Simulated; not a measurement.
For 1T (CdI2-type) HfTe₂, PBEsol+SOC (PAW) gives:

lattice constant a: 3.872 Å
c axis length: 6.625 Å

Task: What does PBE0 (plane waves, PAW) give for the same quantities?

Result: 
- lattice constant a: 4.004 Å (grows by 3.4 %)
- lattice parameter c: 7.122 Å (increases by 7.5 %)

Changes are worked out from the printed values.

Unless a cell is named, each level is at its own relaxed cell (PBEsol+SOC 28.67, PBE0 32.96 Å³/atom).

Levels without +SOC leave out spin–orbit coupling, which shifts energies and cells of such heavy elements.

Caveats: the cell comes from a level without a dispersion term, which matters for the spacing of layers, chains or molecules (PBEsol+SOC, PBE0); the relaxation could not lower the start's symmetry, so the cell can be a saddle point above a distorted one (PBEsol+SOC, PBE0). The program's density-functional and Hartree–Fock values are scalar-relativistic unless marked +SOC, with PAW data made under PBE.
